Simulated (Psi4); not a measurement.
**AlH (SMILES [AlH]) at M06-2X/def2-SVPD (sweep point 2)**

What is the vertical ionisation energy of AlH at M06-2X/def2-SVPD (sweep point 2)? Input form: a Python script.

Program for the calculation: Psi4 1.11.

**1. The structure to begin with**

AlH: 2 atoms, total charge 0, spin state singlet. SMILES: `[AlH]`. Geometry: a GFN2-xTB relaxation, a rough one for these elements and not checked as a minimum.

Bond lengths: Al1–H2 1.613 Å.

**2. A single-point energy at M06-2X/def2-SVPD (sweep point 2)**

Contents of alh.py:

```python
import psi4

psi4.set_memory('1600 MB')
psi4.set_num_threads(1)
psi4.core.set_output_file('psi4.out', False)

molecule = psi4.geometry("""
Al     0.000000     0.000000     0.000000
H      0.000000     0.000000     1.613470
units angstrom
symmetry c1
""")

psi4.set_options({
    'basis': 'def2-SVPD',
    'puream': True,
    'scf_type': 'pk',
    'dft_radial_points': 99,
    'dft_spherical_points': 590,
})

E = psi4.energy('m06-2x')
print('E =', round(E, 9))
```

Started as:

```bash
$ python alh.py
```

psi4.out:

```text
=> Loading Basis Set <=

    Name: DEF2-SVPD
    Role: ORBITAL
    Keyword: BASIS

         ---------------------------------------------------------
                                   SCF
                              RKS Reference
                        1 Threads,   1525 MiB Core
         ---------------------------------------------------------

  ==> Geometry <==

    Molecular point group: c1
    Full point group: C_inf_v

    Geometry (in Angstrom), charge = 0, multiplicity = 1:

       Center              X                  Y                   Z               Mass
    ------------   -----------------  -----------------  -----------------  -----------------
         AL           0.000000000000     0.000000000000    -0.058096907103    26.981538530000
         H            0.000000000000     0.000000000000     1.555373092897     1.007825032230

  Running in c1 symmetry.

  Rotational constants: A = ************  B =      6.66524  C =      6.66524 [cm^-1]
  Rotational constants: A = ************  B = 199818.90827  C = 199818.90827 [MHz]
  Nuclear repulsion =    4.263670064339592

  Charge       = 0
  Multiplicity = 1
  Electrons    = 14
  Nalpha       = 7
  Nbeta        = 7

  ==> Algorithm <==

  SCF Algorithm Type is PK.
  DIIS enabled.
  MOM disabled.
  Fractional occupation disabled.
  Guess Type is SAD.
  Energy threshold   = 1.00e-06
  Density threshold  = 1.00e-06
  Integral threshold = 1.00e-12

  ==> Primary Basis <==

  Basis Set: DEF2-SVPD
    Blend: DEF2-SVPD
    Number of shells: 14
    Number of basis functions: 32
    Number of Cartesian functions: 34
    Spherical Harmonics?: true
    Max angular momentum: 2

  ==> DFT Potential <==

   => LibXC <=

    Version 7.1.2

   => Composite Functional: M06-2X <=

    Deriv               =              1
    GGA                 =           TRUE
    Meta                =           TRUE

    Exchange Hybrid     =           TRUE
    MP2 Hybrid          =          FALSE

   => Exchange Functionals <=

    1.0000   XC_HYB_MGGA_X_M06_2X

   => Exact (HF) Exchange <=

    0.5400               HF

   => Correlation Functionals <=

    1.0000   XC_MGGA_C_M06_2X

   => LibXC Density Thresholds  <==

    XC_MGGA_C_M06_2X:  1.00E-12
    XC_HYB_MGGA_X_M06_2X:  1.00E-15

   => Molecular Quadrature <=

    Radial Scheme          =       TREUTLER
    Pruning Scheme         =           NONE
    Nuclear Scheme         =       TREUTLER

    Blocking Scheme        =         OCTREE
    BS radius alpha        =              1
    Pruning alpha          =              1
    Radial Points          =             99
    Spherical Points       =            590
    Total Points           =         112568
    Total Blocks           =            923
    Max Points             =            256
    Max Functions          =             32
    Weights Tolerance      =       1.00E-15

  ==> Integral Setup <==

  Using in-core PK algorithm.
   Calculation information:
      Number of atoms:                   2
      Number of AO shells:              14
      Number of primitives:             26
      Number of atomic orbitals:        34
      Number of basis functions:        32

      Integral cutoff                 1.00e-12
      Number of threads:                 1

  Performing in-core PK
  Using 279312 doubles for integral storage.
  We computed 5565 shell quartets total.
  Whereas there are 5565 unique shell quartets.

  ==> DiskJK: Disk-Based J/K Matrices <==

    J tasked:                  Yes
    K tasked:                  Yes
    wK tasked:                  No
    Memory [MiB]:              890
    Schwarz Cutoff:          1E-12

  Cached 100.0% of DFT collocation blocks in 0.248 [GiB].

  Minimum eigenvalue in the overlap matrix is 7.8027206182E-03.
  Reciprocal condition number of the overlap matrix is 2.0651465646E-03.
    Using symmetric orthogonalization.

  ==> Pre-Iterations <==

  SCF Guess: Superposition of Atomic Densities via on-the-fly atomic UHF (no occupation information).

   -------------------------
    Irrep   Nso     Nmo
   -------------------------
     A         32      32
   -------------------------
    Total      32      32
   -------------------------

  ==> Iterations <==

                        Total Energy        Delta E     RMS |[F,P]|

   @RKS iter SAD:  -242.45815612379334   -2.42458e+02   0.00000e+00
   @RKS iter   1:  -242.86880528045972   -4.10649e-01   3.21393e-03 ADIIS/DIIS
   @RKS iter   2:  -242.87728698133839   -8.48170e-03   5.72006e-04 ADIIS/DIIS
   @RKS iter   3:  -242.87758532790158   -2.98347e-04   6.51317e-05 DIIS
   @RKS iter   4:  -242.87759067232707   -5.34443e-06   1.22422e-05 DIIS
   @RKS iter   5:  -242.87759098131460   -3.08988e-07   1.94376e-06 DIIS
   @RKS iter   6:  -242.87759098888691   -7.57231e-09   2.56195e-07 DIIS
  Energy and wave function converged.

  ==> Post-Iterations <==

   Electrons on quadrature grid:
      Ntotal   =   13.9999999910 ; deviation = -9.029e-09

    Orbital Energies [Eh]
    ---------------------

    Doubly Occupied:

       1A    -56.861000     2A     -4.382820     3A     -2.884508
       4A     -2.884508     5A     -2.879583     6A     -0.421106
       7A     -0.243683

    Virtual:

       8A     -0.035061     9A     -0.035061    10A      0.026398
      11A      0.075833    12A      0.099977    13A      0.099977
      14A      0.100086    15A      0.100086    16A      0.174266
      17A      0.226674    18A      0.281970    19A      0.295965
      20A      0.295965    21A      0.355693    22A      0.355693
      23A      0.497782    24A      0.525660    25A      0.525660
      26A      0.581764    27A      0.581764    28A      0.695228
      29A      0.933368    30A      1.771050    31A      1.771050
      32A      2.037849

    Final Occupation by Irrep:
              A
    DOCC [     7 ]
    NA   [     7 ]
    NB   [     7 ]

  @RKS Final Energy:  -242.87759098888691

   => Energetics <=

    Nuclear Repulsion Energy =              4.2636700643395917
    One-Electron Energy =                -345.8528624715916067
    Two-Electron Energy =                 107.6982802342961207
    DFT Exchange-Correlation Energy =      -8.9866788159310218
    Empirical Dispersion Energy =           0.0000000000000000
    VV10 Nonlocal Energy =                  0.0000000000000000
    Total Energy =                       -242.8775909888869080

Computation Completed

Properties will be evaluated at   0.000000,   0.000000,   0.000000 [a0]

Properties computed using the SCF density matrix

 Multipole Moments:

 ------------------------------------------------------------------------------------
     Multipole            Electronic (a.u.)      Nuclear  (a.u.)        Total (a.u.)
 ------------------------------------------------------------------------------------

 L = 1.  Multiply by 2.5417464519 to convert [e a0] to [Debye]
 Dipole X            :          0.0000000            0.0000000            0.0000000
 Dipole Y            :          0.0000000            0.0000000            0.0000000
 Dipole Z            :         -1.5368698            1.5119950           -0.0248747
 Magnitude           :                                                    0.0248747

 ------------------------------------------------------------------------------------

	total time  =          3 seconds =       0.05 minutes
```

The script printed:

```text
E = -242.877590989
```

Run time: 4.5 s. Hardware: 1 thread of Intel Xeon Platinum 8488C (Sapphire Rapids), shared host; peak memory 0.46 GiB.

**3. The doublet cation, same level**

Contents of job.py:

```python
import psi4

psi4.set_memory(1600000000)
psi4.set_num_threads(1)
psi4.core.set_output_file('run.log', False)

m = psi4.geometry("""
1 2
Al     0.000000     0.000000     0.000000
H      0.000000     0.000000     1.613470
symmetry c1
""")

options = {'basis': 'def2-SVPD', 'reference': 'uks', 'puream': True, 'scf_type': 'pk', 'dft_radial_points': 99, 'dft_spherical_points': 590, 'maxiter': 150}
psi4.set_options(options)

E = psi4.energy('m06-2x')
print('E =', round(E, 9))
```

Started as:

```bash
$ python job.py
```

run.log:

```text
[...]
  Running in c1 symmetry.
[...]
  Nuclear repulsion =    4.263670064339592
[...]
  Multiplicity = 2
[...]
  Nalpha       = 7
  Nbeta        = 6
[...]
    Number of basis functions: 32
[...]
   @UKS iter   1:  -242.55730274767296   -9.91466e-02   3.60887e-03 ADIIS/DIIS
[...]
   @UKS iter   8:  -242.57966450656463   -2.68527e-08   2.34671e-07 DIIS
[...]
   @S^2 Observed:                7.582091826E-01
[...]
    Orbital Energies [Eh]
    ---------------------
    Alpha Occupied:
       1A    -57.197834     2A     -4.713554     3A     -3.213766
       4A     -3.213766     5A     -3.212352     6A     -0.719349
       7A     -0.551647
    Alpha Virtual:
       8A     -0.282967     9A     -0.282967    10A     -0.149205
      11A     -0.130716    12A     -0.085774    13A     -0.085774
      14A     -0.082505    15A     -0.082505    16A     -0.008704
      17A      0.025056    18A      0.083229    19A      0.093713
      20A      0.093713    21A      0.116172    22A      0.116172
      23A      0.244606    24A      0.251211    25A      0.251211
[...]
  @UKS Final Energy:  -242.57966450656463
   => Energetics <=
    Nuclear Repulsion Energy =              4.2636700643395917
    One-Electron Energy =                -341.4445322079768630
    Two-Electron Energy =                 103.4628938003134664
    DFT Exchange-Correlation Energy =      -8.8616961632407811
    Empirical Dispersion Energy =           0.0000000000000000
    VV10 Nonlocal Energy =                  0.0000000000000000
    Total Energy =                       -242.5796645065646260
[...]
 Multipole Moments:
 ------------------------------------------------------------------------------------
     Multipole            Electronic (a.u.)      Nuclear  (a.u.)        Total (a.u.)
 ------------------------------------------------------------------------------------
 L = 1.  Multiply by 2.5417464519 to convert [e a0] to [Debye]
 Dipole X            :         -0.0000000            0.0000000           -0.0000000
 Dipole Y            :         -0.0000000            0.0000000           -0.0000000
 Dipole Z            :         -1.7127421            1.5119950           -0.2007471
 Magnitude           :                                                    0.2007471
[...]
```

Standard output:

```text
E = -242.579664507
```

Wall time 5.7 s (1 thread of Intel Xeon Platinum 8488C (Sapphire Rapids), shared host); peak memory 0.46 GiB.

**4. What came out**

Level: M06-2X/def2-SVPD (sweep point 2).

```
                                          quantity          value
                         singlet AlH: total energy  -242.87759 Eh
                        singlet AlH: dipole moment         0.06 D
                          singlet AlH: HOMO energy       -6.63 eV
                          singlet AlH: LUMO energy       -0.95 eV
                        singlet AlH: HOMO–LUMO gap        5.68 eV
                      doublet cation: total energy  -242.57966 Eh
doublet cation: HOMO energy (highest over α and β)      -15.01 eV
 doublet cation: LUMO energy (lowest over α and β)       -9.83 eV
                              doublet cation: ⟨S²⟩          0.758
vertical ionisation energy (to the doublet cation)       8.107 eV
```

What this shows: Removing an electron at fixed nuclei costs 8.11 eV (187 kcal/mol). The negative HOMO energy of the first species, 6.63 eV, lies 1.48 eV below that difference.
